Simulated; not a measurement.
Born–Oppenheimer molecular dynamics of AlF$_{2}$ (3 atoms, charge 0, multiplicity 2). It starts from a relaxed structure.

The calculation used UKS PBE-D4/STO-3G.

| Property | Result |
| --- | --- |
| ensemble | NVE (Milne-controlled integrator) |
| time step | 1 fs |
| steps asked | 166 |
| starting velocities drawn for | 1500 K |
| seed | 344845 |

Frames 1 fs apart, positions in Å, forces in eV/Å.

Velocities at 50.0 fs (Å/ps):

```
F -1.80 -0.43 -1.04
Al 3.31 0.97 1.93
F -2.90 -0.94 -1.70
```

```xyz
3
Properties=species:S:1:pos:R:3:forces:R:3 time_fs=50.0 energy_less_start_eV=0.156 T=296
F 0.496 -1.407 0.111 -0.18 2.40 0.17
Al 0.457 0.351 0.291 -0.66 -1.86 -0.58
F -0.959 0.986 -0.413 0.84 -0.54 0.40
3
Properties=species:S:1:pos:R:3:forces:R:3 time_fs=51.0 energy_less_start_eV=0.162 T=245
F 0.494 -1.407 0.110 -0.17 2.41 0.19
Al 0.460 0.351 0.293 -0.80 -1.83 -0.65
F -0.962 0.985 -0.415 0.97 -0.58 0.47
3
Properties=species:S:1:pos:R:3:forces:R:3 time_fs=52.0 energy_less_start_eV=0.164 T=229
F 0.492 -1.406 0.109 -0.15 2.39 0.19
Al 0.463 0.351 0.295 -0.92 -1.78 -0.71
F -0.964 0.983 -0.416 1.07 -0.61 0.52
3
Properties=species:S:1:pos:R:3:forces:R:3 time_fs=53.0 energy_less_start_eV=0.162 T=249
F 0.490 -1.403 0.108 -0.14 2.34 0.19
Al 0.466 0.351 0.296 -1.02 -1.70 -0.76
F -0.966 0.982 -0.417 1.16 -0.64 0.56
3
Properties=species:S:1:pos:R:3:forces:R:3 time_fs=54.0 energy_less_start_eV=0.154 T=306
F 0.488 -1.399 0.107 -0.12 2.25 0.19
Al 0.468 0.349 0.297 -1.10 -1.59 -0.79
F -0.967 0.980 -0.418 1.22 -0.66 0.60
3
Properties=species:S:1:pos:R:3:forces:R:3 time_fs=55.0 energy_less_start_eV=0.143 T=397
F 0.486 -1.394 0.107 -0.11 2.12 0.18
Al 0.470 0.348 0.298 -1.15 -1.45 -0.80
F -0.967 0.977 -0.419 1.26 -0.67 0.62
3
Properties=species:S:1:pos:R:3:forces:R:3 time_fs=56.0 energy_less_start_eV=0.127 T=518
F 0.484 -1.388 0.106 -0.10 1.95 0.17
Al 0.471 0.345 0.299 -1.18 -1.28 -0.80
F -0.967 0.974 -0.419 1.28 -0.67 0.63
3
Properties=species:S:1:pos:R:3:forces:R:3 time_fs=57.0 energy_less_start_eV=0.109 T=659
F 0.481 -1.381 0.106 -0.10 1.74 0.15
Al 0.472 0.342 0.299 -1.18 -1.08 -0.77
F -0.966 0.971 -0.419 1.28 -0.66 0.63
3
Properties=species:S:1:pos:R:3:forces:R:3 time_fs=58.0 energy_less_start_eV=0.089 T=813
F 0.479 -1.373 0.105 -0.09 1.49 0.12
Al 0.473 0.339 0.299 -1.16 -0.85 -0.74
F -0.965 0.968 -0.418 1.25 -0.65 0.61
3
Properties=species:S:1:pos:R:3:forces:R:3 time_fs=59.0 energy_less_start_eV=0.069 T=966
F 0.477 -1.365 0.105 -0.08 1.20 0.09
Al 0.473 0.336 0.298 -1.12 -0.58 -0.68
F -0.962 0.964 -0.418 1.20 -0.62 0.59
3
Properties=species:S:1:pos:R:3:forces:R:3 time_fs=60.0 energy_less_start_eV=0.051 T=1107
F 0.474 -1.355 0.105 -0.08 0.87 0.06
Al 0.473 0.332 0.298 -1.05 -0.28 -0.61
F -0.960 0.960 -0.417 1.13 -0.59 0.55
3
Properties=species:S:1:pos:R:3:forces:R:3 time_fs=61.0 energy_less_start_eV=0.036 T=1224
F 0.472 -1.346 0.105 -0.08 0.49 0.01
Al 0.472 0.328 0.297 -0.96 0.05 -0.52
F -0.956 0.956 -0.415 1.03 -0.54 0.50
```

Of the whole run (166 fs, mean temperature of the second half 738 K): The conserved energy stayed within 0.025 meV per atom of its start (net change -0.006 meV per atom), so the integration is sound. The temperature averaged 0.49 of the 1500 K drawn at the start: a run that starts near a minimum puts about half its kinetic energy into the potential. A run of 0.17 ps of so small a system gives no equilibrium averages. Limits of this set-up: minimal basis.

Run time: 2.9 min on 1 thread of Arm Neoverse N1 (shared host), peak memory 0.1 GiB.
